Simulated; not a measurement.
# A rate constant, worked out

An elementary step of BNH4S, closed shell (BNH₄S ([NH2][BH][SH]) → BHS ([BH][S]) + NH₃ (still joined by a long B–N bond); B–N, S–H broken or loosened, N–H formed or tightened). The start structure is the reactant molecule, and the electronic barrier above it is 1.953 eV by CCSD(T) at an estimated basis limit (MP2 extrapolated from triple and quadruple zeta, plus CCSD(T) − MP2 in triple zeta). Program: an electronic-structure code. Basis: def2-TZVPP and def2-QZVPP. Cores are frozen in the correlated methods. Extrapolation: Hartree–Fock as exp(−7.88 √X), correlation as X^−2.97. Harmonic wavenumbers at PBE0-D4/def2-TZVP, in cm⁻¹:

Start: 328, 370, 504, 563, 677, 782, 894, 970, 1133, 1369, 1636, 2637, 2695, 3624, 3721.

Saddle: 1422i, 194, 550, 699, 807, 864, 955, 982, 1133, 1145, 1537, 1649, 2660, 3489, 3581.

**Question.** Work out the transition-state-theory rate constant at 300 K from these numbers alone (harmonic vibrations; rotation, path degeneracy and anharmonicity left out), and the Wigner tunnelling factor. Use 1 cm⁻¹ = 1.2398 × 10⁻⁴ eV and k_B = 8.617 × 10⁻⁵ eV/K.

**Answer.** Zero-point energies, half the sums: start 21903/2 cm⁻¹ = 1.3578 eV; saddle, real modes only, 20245/2 cm⁻¹ = 1.2550 eV.
Barrier with zero-point energy: 1.953 + 1.2550 − 1.3578 = 1.8502 eV.
k_BT = 0.02585 eV, so the barrier is 71.57 k_BT.
Vibrational partition functions from the zero-point level, ln q = −Σ ln(1 − exp(−hν/k_BT)): start 0.674, saddle 0.677.
k = (k_BT/h) exp(ln q‡ − ln q) exp(−E0/k_BT), with log₁₀(k_BT/h in s⁻¹) = 12.80: log₁₀ k = 12.80 + (0.003 − 71.57)/2.3026 = -18.28, so k ≈ 5 × 10^(-19) s⁻¹.
Wigner factor: 1 + (hν‡/k_BT)²/24 = 1 + (6.82)²/24 = 2.94, too large for this simple formula to be trusted. A change of 1 kcal/mol (0.043 eV) in the barrier would change k by a factor of 5.4 at this temperature.

No T1 diagnostic of these runs exceeds 0.019.

Labels in which every atom is bracketed show which atoms are joined, not bond orders.

For scale, one of the runs: CCSD(T)/def2-TZVPP, 160 basis functions, launched by `dft run in.yaml --threads 2 --pin off --events-out ev --progress --plain --max-ram 4352MiB`. Hardware: 2 CPU threads of an Arm Neoverse V2, shared host. Wall time 17 s; peak host memory 1.1 GiB.
